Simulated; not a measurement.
Born–Oppenheimer molecular dynamics of F2H2Si (5 atoms, charge 0, multiplicity 1). It starts from a relaxed structure.

These are results of an electronic-structure code, RKS PBE/def2-SVP, not measurements.

```yaml
ensemble: NVT, Nosé–Hoover chain
time_step: 2.5 fs
steps_asked: 40
set_temperature: 400 K
thermostat: time constant 100 fs, chain length 5
seed: 367419
```

Frames 2.5 fs apart, positions in Å, forces in eV/Å.

Velocities at 0.0 fs (Å/ps):

```
Si 0.53 1.15 2.28
H -23.65 -30.20 -9.73
F 2.96 -2.66 -1.88
F -3.55 2.38 -1.36
H 20.13 3.57 7.24
```

```xyz
5
Properties=species:S:1:pos:R:3:forces:R:3 time_fs=0.0 energy_less_start_eV=0.000 T=400
Si -0.012 -0.021 0.018 0.00 0.00 0.00
H 0.022 0.037 1.510 0.00 0.00 0.00
F 1.518 -0.003 -0.534 0.00 0.00 0.00
F -0.761 1.313 -0.535 0.00 0.00 0.00
H -0.704 -1.220 -0.544 0.00 0.00 0.00
5
Properties=species:S:1:pos:R:3:forces:R:3 time_fs=2.5 energy_less_start_eV=0.038 T=321
Si -0.011 -0.019 0.024 0.26 0.37 -0.68
H -0.037 -0.038 1.485 0.12 0.21 0.60
F 1.526 -0.010 -0.539 -0.25 0.13 0.22
F -0.770 1.319 -0.538 0.21 -0.26 0.18
H -0.654 -1.211 -0.525 -0.34 -0.44 -0.32
5
Properties=species:S:1:pos:R:3:forces:R:3 time_fs=5.0 energy_less_start_eV=0.073 T=227
Si -0.009 -0.015 0.028 0.18 0.16 -0.79
H -0.089 -0.101 1.497 0.21 0.36 0.40
F 1.532 -0.016 -0.543 -0.44 0.24 0.40
F -0.778 1.324 -0.541 0.38 -0.48 0.33
H -0.624 -1.228 -0.527 -0.33 -0.29 -0.34
5
Properties=species:S:1:pos:R:3:forces:R:3 time_fs=7.5 energy_less_start_eV=0.110 T=130
Si -0.007 -0.011 0.030 -0.17 -0.51 -0.60
H -0.129 -0.143 1.533 0.31 0.49 -0.27
F 1.537 -0.021 -0.546 -0.56 0.33 0.52
F -0.785 1.327 -0.543 0.50 -0.61 0.43
H -0.613 -1.263 -0.548 -0.08 0.30 -0.09
5
Properties=species:S:1:pos:R:3:forces:R:3 time_fs=10.0 energy_less_start_eV=0.152 T=36
Si -0.005 -0.008 0.032 -0.38 -0.87 -0.58
H -0.149 -0.155 1.553 0.37 0.52 -0.60
F 1.541 -0.026 -0.547 -0.62 0.38 0.59
F -0.791 1.329 -0.543 0.58 -0.67 0.48
H -0.608 -1.280 -0.575 0.05 0.63 0.11
5
Properties=species:S:1:pos:R:3:forces:R:3 time_fs=12.5 energy_less_start_eV=0.129 T=85
Si -0.004 -0.007 0.032 -0.32 -0.66 -0.84
H -0.147 -0.136 1.537 0.34 0.45 -0.35
F 1.542 -0.029 -0.546 -0.60 0.40 0.60
F -0.794 1.329 -0.542 0.60 -0.65 0.48
H -0.600 -1.259 -0.596 -0.02 0.46 0.11
5
Properties=species:S:1:pos:R:3:forces:R:3 time_fs=15.0 energy_less_start_eV=0.092 T=173
Si -0.003 -0.007 0.030 -0.05 -0.03 -1.22
H -0.125 -0.090 1.500 0.26 0.29 0.31
F 1.542 -0.031 -0.543 -0.51 0.39 0.55
F -0.796 1.326 -0.539 0.57 -0.55 0.42
H -0.593 -1.210 -0.609 -0.27 -0.11 -0.06
5
Properties=species:S:1:pos:R:3:forces:R:3 time_fs=17.5 energy_less_start_eV=0.077 T=226
Si -0.003 -0.008 0.025 0.14 0.45 -1.21
H -0.087 -0.027 1.482 0.18 0.13 0.65
F 1.540 -0.032 -0.539 -0.36 0.34 0.44
F -0.796 1.322 -0.535 0.48 -0.37 0.30
H -0.602 -1.167 -0.627 -0.44 -0.56 -0.17
5
Properties=species:S:1:pos:R:3:forces:R:3 time_fs=20.0 energy_less_start_eV=0.037 T=312
Si -0.002 -0.007 0.018 -0.03 0.25 -0.59
H -0.038 0.045 1.502 0.11 -0.05 0.12
F 1.536 -0.031 -0.533 -0.17 0.26 0.26
F -0.794 1.316 -0.530 0.33 -0.12 0.13
H -0.637 -1.158 -0.654 -0.24 -0.35 0.08
5
Properties=species:S:1:pos:R:3:forces:R:3 time_fs=22.5 energy_less_start_eV=0.049 T=291
Si -0.002 -0.006 0.010 -0.33 -0.22 0.11
H 0.017 0.114 1.530 0.00 -0.25 -0.52
F 1.533 -0.030 -0.526 0.05 0.17 0.04
F -0.791 1.310 -0.525 0.15 0.17 -0.06
H -0.686 -1.169 -0.677 0.13 0.13 0.44
5
Properties=species:S:1:pos:R:3:forces:R:3 time_fs=25.0 energy_less_start_eV=0.082 T=216
Si -0.002 -0.006 0.002 -0.43 -0.45 0.54
H 0.072 0.168 1.527 -0.13 -0.40 -0.65
F 1.529 -0.028 -0.520 0.27 0.08 -0.19
F -0.788 1.305 -0.520 -0.05 0.46 -0.26
H -0.728 -1.173 -0.673 0.33 0.30 0.56
5
Properties=species:S:1:pos:R:3:forces:R:3 time_fs=27.5 energy_less_start_eV=0.083 T=203
Si -0.003 -0.006 -0.005 -0.26 -0.35 0.64
H 0.119 0.198 1.484 -0.22 -0.42 -0.16
F 1.526 -0.026 -0.513 0.45 0.00 -0.42
F -0.785 1.301 -0.515 -0.22 0.70 -0.43
H -0.750 -1.159 -0.636 0.25 0.06 0.38
```

Of the whole run (100 fs, mean temperature of the second half 239 K): The conserved energy stayed within 2.3 meV per atom of its start (net change 0.45 meV per atom), so the integration is sound. The mean temperature of the second half is 40 % below the set value. A step of 2.5 fs is long for free X–H stretches (periods near 10 fs) and can bias their spread and the temperature. A run of 0.1 ps of so small a system gives no equilibrium averages.

Run time: 36 s on 1 thread of Arm Neoverse V2, with other jobs on the host, peak memory 0.09 GiB.
